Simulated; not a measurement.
**C3H6O: rigid scan of one bond length**

The task is a rigid scan of one bond length, for C3H6O. SMILES: CC(C)=O.

Program: an electronic-structure code, driven from Python. Level of theory: B3LYP/6-31G*. These are calculated values, not measurements.

### Step 1. Starting point

Bond lengths: C1–C2 1.510 Å, C2–C3 1.510 Å, C2–O4 1.205 Å, C1–H5 1.089 Å, C1–H6 1.085 Å, C1–H7 1.088 Å, C3–H8 1.089 Å, C3–H9 1.089 Å, C3–H10 1.085 Å. Angles (14 of 15 angles, heavy atoms first): C1–C2–C3 116.8°, C1–C2–O4 121.6°, C3–C2–O4 121.6°, C2–C1–H5 108.8°, C2–C1–H6 112.8°, C2–C1–H7 108.9°, C2–C3–H8 108.8°, C2–C3–H9 108.9°, C2–C3–H10 112.8°, H5–C1–H6 109.6°, H5–C1–H7 107.0°, H6–C1–H7 109.7°, H8–C3–H9 107.0°, H8–C3–H10 109.6°.

No structure file is read: the coordinates are typed or built in the script.

### Step 2. The script

run_scan.py

```python
# -*- coding: utf-8 -*-
import dft
import numpy as np


def main():
    geometry_ang = [
        ("C", (-0.73544, 0.91098, -0.56049)),
        ("C", (0.28356, -0.20231, -0.50755)),
        ("C", (0.57534, -0.793, 0.85097)),
        ("O", (0.83506, -0.60216, -1.50205)),
        ("H", (-1.55415, 0.60567, -1.2101)),
        ("H", (-1.12527, 1.16973, 0.41807)),
        ("H", (-0.27729, 1.78709, -1.01572)),
        ("H", (0.34435, -1.85694, 0.82798)),
        ("H", (1.64134, -0.70301, 1.05264)),
        ("H", (0.01249, -0.31605, 1.64626)),
    ]
    c3h6o = dft.Crystal.molecule()
    for symbol, xyz in geometry_ang:
        c3h6o = c3h6o.atom(symbol, xyz)

    symbols = [site.symbol for site in c3h6o.cartesian_sites]
    start = np.array([site.position_ang for site in c3h6o.cartesian_sites])
    axis = (start[5] - start[0]) / np.linalg.norm(start[5] - start[0])
    moving = [5]
    lengths, energies = [0.92, 1.0, 1.08, 1.19, 1.36, 1.63, 1.95, 2.39], []
    for length in lengths:
        xyz = start.copy()
        xyz[moving] += (length - np.linalg.norm(start[5] - start[0])) * axis
        point = dft.Crystal.molecule()
        for symbol, place in zip(symbols, xyz):
            point = point.atom(symbol, place.tolist())
        setup = (
            point.calculation()
            .basis(gaussian="6-31G*")
            .functional("B3LYP")
            .scf(lower_state_search="standard")
        )
        data = setup.run(threads=1, pin="off").report
        energies.append(data["free_energy_ev"])
        print(f"r = {length:6.3f} A  E = {energies[-1]:.5f} eV  <S^2> = {abs(data['mean_field']['state']['spin_squared']):.3f}")

    print("energy above the lowest point (eV):", [round(e - min(energies), 3) for e in energies])


if __name__ == "__main__":
    main()
```

### Step 3. The input behind the calls

The engine receives this input (first run):

```yaml
crystal:
  periodic: [false, false, false]
  atoms:
    - { symbol: C, position_ang: [-0.73544, 0.91098, -0.56049] }
    - { symbol: C, position_ang: [0.28356, -0.20231, -0.50755] }
    - { symbol: C, position_ang: [0.57534, -0.793, 0.85097] }
    - { symbol: O, position_ang: [0.83506, -0.60216, -1.50205] }
    - { symbol: H, position_ang: [-1.55415, 0.60567, -1.2101] }
    - { symbol: H, position_ang: [-1.0660891159639891, 1.1304486369845375, 0.26951281896652723] }
    - { symbol: H, position_ang: [-0.27729, 1.78709, -1.01572] }
    - { symbol: H, position_ang: [0.34435, -1.85694, 0.82798] }
    - { symbol: H, position_ang: [1.64134, -0.70301, 1.05264] }
    - { symbol: H, position_ang: [0.01249, -0.31605, 1.64626] }
basis:
  gaussian:
    orbitals: "6-31G*"
hamiltonian:
  xc: b3lyp
scf:
  lower_state_search: standard
```

### Step 4. The run

On the command line:

```sh
$ python run_scan.py
```

Log:

```text
r =  0.920 A  E = -5255.20558 eV  <S^2> = 0.000
r =  1.000 A  E = -5255.74683 eV  <S^2> = 0.000
r =  1.080 A  E = -5255.91618 eV  <S^2> = 0.000
r =  1.190 A  E = -5255.78277 eV  <S^2> = 0.000
r =  1.360 A  E = -5255.16200 eV  <S^2> = 0.000
r =  1.630 A  E = -5253.89130 eV  <S^2> = 0.000
r =  1.950 A  E = -5252.50505 eV  <S^2> = 0.000
r =  2.390 A  E = -5251.07045 eV  <S^2> = 0.000
energy above the lowest point (eV): [0.711, 0.169, 0.0, 0.133, 0.754, 2.025, 3.411, 4.846]
```

It took 12 s on 1 thread of Arm Neoverse V2, shared host; peak memory 0.21 GiB.

### Step 5. What changed from run to run

The engine's inputs for some of the other runs:

Run 2, against run 1:

```diff
@@ -9 +9 @@
-    - { symbol: H, position_ang: [-1.0660891159639891, 1.1304486369845375, 0.26951281896652723] }
+    - { symbol: H, position_ang: [-1.0948412130043361, 1.1495328662875406, 0.34168697713752955] }
```

Run 3, against run 1:

```diff
@@ -9 +9 @@
-    - { symbol: H, position_ang: [-1.0660891159639891, 1.1304486369845375, 0.26951281896652723] }
+    - { symbol: H, position_ang: [-1.123593310044683, 1.168617095590544, 0.41386113530853197] }
```

Run 5, against run 1:

```diff
@@ -9 +9 @@
-    - { symbol: H, position_ang: [-1.0660891159639891, 1.1304486369845375, 0.26951281896652723] }
+    - { symbol: H, position_ang: [-1.2242256496858972, 1.2354118981510551, 0.6664706889070403] }
```

### Step 6. What each run gave

From the records of these 8 runs:

```tsv
run	distance (Å)	energy from run 3 (eV)	SCF cycles	CPU time (s)
1	0.92	0.7106	16	1.4
2	1.00	0.1693	16	1.4
3	1.08	0.0000	16	1.6
4	1.19	0.1334	16	1.6
5	1.36	0.7542	16	1.5
6	1.63	2.0249	15	1.4
7	1.95	3.4111	17	1.6
8	2.39	4.8457	18	1.5
```

### Step 7. Summary of results

| quantity | value |
| --- | --- |
| runs compared | 8 |
| range of energy | 4.846 eV |
| lowest point, distance (Å) | 1.08 |

What this shows: The curve has its lowest point inside the range, at 1.08. The ends stand 0.711 and 4.85 eV above it. The distance scanned is the script's pair 0, 5. The rest of the molecule is held rigid at a force-field or estimated start geometry, and the basis set is modest; single-reference methods fail as a bond breaks. b3lyp holds the VWN-RPA fit, as in Gaussian; the form of ORCA and Turbomole is b3lyp5. The orbitals are restricted, so S² is zero by construction. Toward dissociation an unrestricted state lies under the restricted one, by 1 to 2 eV or more.
